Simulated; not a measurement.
Molecular dynamics of ClHSi

Input:

```yaml
crystal:
  periodic: [false, false, false]
  atoms:
    - { symbol: Si, position_ang: [-0.54711, 0.533381, -0.251804] }
    - { symbol: Cl, position_ang: [1.279907, 0.337792, 0.740946] }
    - { symbol: H, position_ang: [-0.756723, -0.910816, -0.507173] }
basis:
  gaussian: { orbitals: def2-TZVP }
hamiltonian:
  xc: hf
md:
  timestep: 1.0
  n_steps: 250
  ensemble: nvt_langevin
  temperature: 1000.0
  initial_velocities: maxwell_boltzmann
  seed: 94697
  friction: 0.01
scf:
  lower_state_search: "off"
```

Command:

```bash
$ dft run input.yaml --threads 1 --pin off --max-ram 2048MiB --backend cpu --events-out ev --progress --plain --runs-dir out
```

It goes on from the last frame of an earlier run, with new velocities.

Output, in part (one step line in 3, the closing report, with atoms numbered from 0):

```
md step     0: t =     0.00 fs  T =   666.7 K  F+E_penalty+E_count = -20382.10694974 eV  E_kin = 0.258520 eV  (23 SCF iters)
md step     3: t =     3.00 fs  T =   488.5 K  F+E_penalty+E_count = -20382.08858957 eV  E_kin = 0.189442 eV  (22 SCF iters)
md step     6: t =     6.00 fs  T =   369.0 K  F+E_penalty+E_count = -20382.05981154 eV  E_kin = 0.143092 eV  (22 SCF iters)
md step     9: t =     9.00 fs  T =   545.9 K  F+E_penalty+E_count = -20382.01352312 eV  E_kin = 0.211679 eV  (22 SCF iters)
md step    12: t =    12.00 fs  T =   504.3 K  F+E_penalty+E_count = -20381.99159400 eV  E_kin = 0.195559 eV  (23 SCF iters)
md step    15: t =    15.00 fs  T =   347.3 K  F+E_penalty+E_count = -20381.99961416 eV  E_kin = 0.134681 eV  (22 SCF iters)
md step    18: t =    18.00 fs  T =   206.9 K  F+E_penalty+E_count = -20381.96772378 eV  E_kin = 0.080246 eV  (22 SCF iters)
md step    21: t =    21.00 fs  T =   502.7 K  F+E_penalty+E_count = -20382.01753901 eV  E_kin = 0.194929 eV  (22 SCF iters)
md step    24: t =    24.00 fs  T =   359.6 K  F+E_penalty+E_count = -20381.99087749 eV  E_kin = 0.139454 eV  (21 SCF iters)
md step    27: t =    27.00 fs  T =   328.4 K  F+E_penalty+E_count = -20381.93048410 eV  E_kin = 0.127345 eV  (22 SCF iters)
md step    30: t =    30.00 fs  T =   641.2 K  F+E_penalty+E_count = -20382.01477518 eV  E_kin = 0.248627 eV  (22 SCF iters)
md step    33: t =    33.00 fs  T =   604.3 K  F+E_penalty+E_count = -20382.07125865 eV  E_kin = 0.234325 eV  (21 SCF iters)
md step    36: t =    36.00 fs  T =   400.4 K  F+E_penalty+E_count = -20381.99776938 eV  E_kin = 0.155286 eV  (23 SCF iters)
md step    39: t =    39.00 fs  T =   533.6 K  F+E_penalty+E_count = -20382.10887380 eV  E_kin = 0.206927 eV  (21 SCF iters)
md step    42: t =    42.00 fs  T =   390.0 K  F+E_penalty+E_count = -20382.04231869 eV  E_kin = 0.151252 eV  (22 SCF iters)
md step    45: t =    45.00 fs  T =   475.6 K  F+E_penalty+E_count = -20382.04805269 eV  E_kin = 0.184424 eV  (22 SCF iters)
md step    48: t =    48.00 fs  T =   842.4 K  F+E_penalty+E_count = -20382.05363302 eV  E_kin = 0.326676 eV  (21 SCF iters)
md step    51: t =    51.00 fs  T =   413.2 K  F+E_penalty+E_count = -20381.87697277 eV  E_kin = 0.160224 eV  (22 SCF iters)
md step    54: t =    54.00 fs  T =   815.2 K  F+E_penalty+E_count = -20382.01577099 eV  E_kin = 0.316104 eV  (21 SCF iters)
md step    57: t =    57.00 fs  T =   500.2 K  F+E_penalty+E_count = -20381.88930280 eV  E_kin = 0.193973 eV  (21 SCF iters)
md step    60: t =    60.00 fs  T =   513.6 K  F+E_penalty+E_count = -20381.85618442 eV  E_kin = 0.199180 eV  (22 SCF iters)
md step    63: t =    63.00 fs  T =   783.6 K  F+E_penalty+E_count = -20382.05849569 eV  E_kin = 0.303860 eV  (21 SCF iters)
md step    66: t =    66.00 fs  T =   658.8 K  F+E_penalty+E_count = -20381.95978525 eV  E_kin = 0.255461 eV  (21 SCF iters)
md step    69: t =    69.00 fs  T =  1009.3 K  F+E_penalty+E_count = -20382.04431648 eV  E_kin = 0.391372 eV  (22 SCF iters)
md step    72: t =    72.00 fs  T =   828.0 K  F+E_penalty+E_count = -20382.05686906 eV  E_kin = 0.321070 eV  (21 SCF iters)
md step    75: t =    75.00 fs  T =   700.3 K  F+E_penalty+E_count = -20381.96665654 eV  E_kin = 0.271576 eV  (22 SCF iters)
md step    78: t =    78.00 fs  T =   683.5 K  F+E_penalty+E_count = -20382.00265074 eV  E_kin = 0.265031 eV  (21 SCF iters)
md step    81: t =    81.00 fs  T =   569.8 K  F+E_penalty+E_count = -20381.96116769 eV  E_kin = 0.220970 eV  (22 SCF iters)
md step    84: t =    84.00 fs  T =   605.8 K  F+E_penalty+E_count = -20381.92167234 eV  E_kin = 0.234905 eV  (22 SCF iters)
md step    87: t =    87.00 fs  T =   712.4 K  F+E_penalty+E_count = -20381.98044739 eV  E_kin = 0.276271 eV  (21 SCF iters)
md step    90: t =    90.00 fs  T =   305.7 K  F+E_penalty+E_count = -20381.89869827 eV  E_kin = 0.118560 eV  (22 SCF iters)
md step    93: t =    93.00 fs  T =   348.1 K  F+E_penalty+E_count = -20381.94149491 eV  E_kin = 0.134971 eV  (22 SCF iters)
md step    96: t =    96.00 fs  T =   579.5 K  F+E_penalty+E_count = -20382.01852473 eV  E_kin = 0.224735 eV  (21 SCF iters)
md step    99: t =    99.00 fs  T =   470.5 K  F+E_penalty+E_count = -20381.98612133 eV  E_kin = 0.182440 eV  (23 SCF iters)
md step   102: t =   102.00 fs  T =   898.7 K  F+E_penalty+E_count = -20382.08273471 eV  E_kin = 0.348501 eV  (21 SCF iters)
md step   105: t =   105.00 fs  T =   692.6 K  F+E_penalty+E_count = -20382.03446076 eV  E_kin = 0.268570 eV  (22 SCF iters)
md step   108: t =   108.00 fs  T =   725.2 K  F+E_penalty+E_count = -20382.02987699 eV  E_kin = 0.281201 eV  (23 SCF iters)
md step   111: t =   111.00 fs  T =   870.3 K  F+E_penalty+E_count = -20382.09663863 eV  E_kin = 0.337480 eV  (22 SCF iters)
md step   114: t =   114.00 fs  T =   693.3 K  F+E_penalty+E_count = -20382.08261335 eV  E_kin = 0.268859 eV  (22 SCF iters)
md step   117: t =   117.00 fs  T =   454.3 K  F+E_penalty+E_count = -20382.06783215 eV  E_kin = 0.176162 eV  (22 SCF iters)
md step   120: t =   120.00 fs  T =   312.8 K  F+E_penalty+E_count = -20382.06814302 eV  E_kin = 0.121295 eV  (22 SCF iters)
md step   123: t =   123.00 fs  T =   437.7 K  F+E_penalty+E_count = -20382.05492070 eV  E_kin = 0.169720 eV  (23 SCF iters)
md step   126: t =   126.00 fs  T =   642.0 K  F+E_penalty+E_count = -20382.08018775 eV  E_kin = 0.248946 eV  (22 SCF iters)
md step   129: t =   129.00 fs  T =   945.1 K  F+E_penalty+E_count = -20382.06704186 eV  E_kin = 0.366505 eV  (22 SCF iters)
md step   132: t =   132.00 fs  T =   967.2 K  F+E_penalty+E_count = -20382.09341517 eV  E_kin = 0.375071 eV  (22 SCF iters)
md step   135: t =   135.00 fs  T =  1046.2 K  F+E_penalty+E_count = -20382.07541090 eV  E_kin = 0.405688 eV  (21 SCF iters)
md step   138: t =   138.00 fs  T =   651.3 K  F+E_penalty+E_count = -20381.94930742 eV  E_kin = 0.252568 eV  (22 SCF iters)
md step   141: t =   141.00 fs  T =   803.1 K  F+E_penalty+E_count = -20381.98769654 eV  E_kin = 0.311414 eV  (21 SCF iters)
md step   144: t =   144.00 fs  T =   588.8 K  F+E_penalty+E_count = -20381.92703248 eV  E_kin = 0.228315 eV  (21 SCF iters)
md step   147: t =   147.00 fs  T =   852.4 K  F+E_penalty+E_count = -20382.00357568 eV  E_kin = 0.330531 eV  (22 SCF iters)
md step   150: t =   150.00 fs  T =   926.8 K  F+E_penalty+E_count = -20381.99917171 eV  E_kin = 0.359389 eV  (22 SCF iters)
md step   153: t =   153.00 fs  T =   721.5 K  F+E_penalty+E_count = -20381.85627499 eV  E_kin = 0.279789 eV  (23 SCF iters)
md step   156: t =   156.00 fs  T =   949.2 K  F+E_penalty+E_count = -20382.01128974 eV  E_kin = 0.368090 eV  (21 SCF iters)
md step   159: t =   159.00 fs  T =   957.2 K  F+E_penalty+E_count = -20381.98274772 eV  E_kin = 0.371174 eV  (21 SCF iters)
md step   162: t =   162.00 fs  T =   817.6 K  F+E_penalty+E_count = -20381.89229866 eV  E_kin = 0.317041 eV  (22 SCF iters)
md step   165: t =   165.00 fs  T =  1421.6 K  F+E_penalty+E_count = -20382.09827767 eV  E_kin = 0.551287 eV  (21 SCF iters)
md step   168: t =   168.00 fs  T =   890.6 K  F+E_penalty+E_count = -20381.92065569 eV  E_kin = 0.345368 eV  (21 SCF iters)
md step   171: t =   171.00 fs  T =   925.6 K  F+E_penalty+E_count = -20381.93959215 eV  E_kin = 0.358941 eV  (22 SCF iters)
md step   174: t =   174.00 fs  T =  1161.1 K  F+E_penalty+E_count = -20382.08150724 eV  E_kin = 0.450270 eV  (21 SCF iters)
md step   177: t =   177.00 fs  T =   490.1 K  F+E_penalty+E_count = -20381.83329210 eV  E_kin = 0.190047 eV  (22 SCF iters)
md step   180: t =   180.00 fs  T =  1320.6 K  F+E_penalty+E_count = -20382.07837062 eV  E_kin = 0.512119 eV  (21 SCF iters)
md step   183: t =   183.00 fs  T =   830.2 K  F+E_penalty+E_count = -20381.90147447 eV  E_kin = 0.321919 eV  (21 SCF iters)
md step   186: t =   186.00 fs  T =   694.9 K  F+E_penalty+E_count = -20381.83365323 eV  E_kin = 0.269450 eV  (22 SCF iters)
md step   189: t =   189.00 fs  T =  1364.3 K  F+E_penalty+E_count = -20382.07768014 eV  E_kin = 0.529041 eV  (21 SCF iters)
md step   192: t =   192.00 fs  T =   855.4 K  F+E_penalty+E_count = -20381.86859645 eV  E_kin = 0.331712 eV  (21 SCF iters)
md step   195: t =   195.00 fs  T =  1068.1 K  F+E_penalty+E_count = -20382.01846305 eV  E_kin = 0.414195 eV  (21 SCF iters)
md step   198: t =   198.00 fs  T =   703.1 K  F+E_penalty+E_count = -20381.97439486 eV  E_kin = 0.272634 eV  (21 SCF iters)
md step   201: t =   201.00 fs  T =   435.1 K  F+E_penalty+E_count = -20381.82016176 eV  E_kin = 0.168719 eV  (23 SCF iters)
md step   204: t =   204.00 fs  T =   819.0 K  F+E_penalty+E_count = -20382.01704967 eV  E_kin = 0.317591 eV  (21 SCF iters)
md step   207: t =   207.00 fs  T =  1100.1 K  F+E_penalty+E_count = -20382.01011952 eV  E_kin = 0.426590 eV  (21 SCF iters)
md step   210: t =   210.00 fs  T =   893.3 K  F+E_penalty+E_count = -20381.91114826 eV  E_kin = 0.346411 eV  (21 SCF iters)
md step   213: t =   213.00 fs  T =   977.0 K  F+E_penalty+E_count = -20382.04130416 eV  E_kin = 0.378867 eV  (21 SCF iters)
md step   216: t =   216.00 fs  T =   504.3 K  F+E_penalty+E_count = -20381.90121292 eV  E_kin = 0.195571 eV  (22 SCF iters)
md step   219: t =   219.00 fs  T =  1047.8 K  F+E_penalty+E_count = -20382.01686688 eV  E_kin = 0.406301 eV  (21 SCF iters)
md step   222: t =   222.00 fs  T =  1400.4 K  F+E_penalty+E_count = -20382.06411234 eV  E_kin = 0.543060 eV  (21 SCF iters)
md step   225: t =   225.00 fs  T =  1037.3 K  F+E_penalty+E_count = -20381.97768167 eV  E_kin = 0.402243 eV  (22 SCF iters)
md step   228: t =   228.00 fs  T =   993.2 K  F+E_penalty+E_count = -20382.07780651 eV  E_kin = 0.385130 eV  (21 SCF iters)
md step   231: t =   231.00 fs  T =  1135.0 K  F+E_penalty+E_count = -20382.00279994 eV  E_kin = 0.440144 eV  (22 SCF iters)
md step   234: t =   234.00 fs  T =  1553.7 K  F+E_penalty+E_count = -20382.00898444 eV  E_kin = 0.602504 eV  (22 SCF iters)
md step   237: t =   237.00 fs  T =  1913.8 K  F+E_penalty+E_count = -20382.10394915 eV  E_kin = 0.742125 eV  (22 SCF iters)
md step   240: t =   240.00 fs  T =  2037.8 K  F+E_penalty+E_count = -20382.06921160 eV  E_kin = 0.790230 eV  (22 SCF iters)
md step   243: t =   243.00 fs  T =  2590.9 K  F+E_penalty+E_count = -20382.06879127 eV  E_kin = 1.004694 eV  (22 SCF iters)
md step   246: t =   246.00 fs  T =  2157.3 K  F+E_penalty+E_count = -20381.99174027 eV  E_kin = 0.836572 eV  (21 SCF iters)
md step   249: t =   249.00 fs  T =  1974.7 K  F+E_penalty+E_count = -20381.89344260 eV  E_kin = 0.765753 eV  (23 SCF iters)
md step   250: t =   250.00 fs  T =  2058.2 K  F+E_penalty+E_count = -20381.91291828 eV  E_kin = 0.798123 eV  (22 SCF iters)
Total energy: -20381.91291828 eV, -749.0214843901 hartree
Atom 0 at     0.453479     1.243933    -1.025254 Å, force    -1.537140     0.485357     1.654526 eV/Å
Atom 1 at     0.532653     0.665097     1.030615 Å, force     0.491015    -0.143061    -0.574820 eV/Å
Atom 2 at    -0.921084     1.954553    -0.615025 Å, force     1.046126    -0.342296    -1.079706 eV/Å
Dipole moment:    -0.014896     0.103217    -0.364813 e Å
```

The run went to its last step. A run of 0.25 ps of so small a system gives no equilibrium averages.

The same pairs are bonded in the first frame and the last. Pairs count as bonded within 1.25 times the sum of covalent radii (0.12 Å more for H–H).

Last frame:

```xyz
3
Properties=species:S:1:pos:R:3
Si 0.454 1.244 -1.025
Cl 0.533 0.665 1.031
H -0.921 1.955 -0.615
```

Time of the run: 2.1 min on 1 thread of Arm Neoverse V1, on a shared host, peak memory 0.11 GiB.
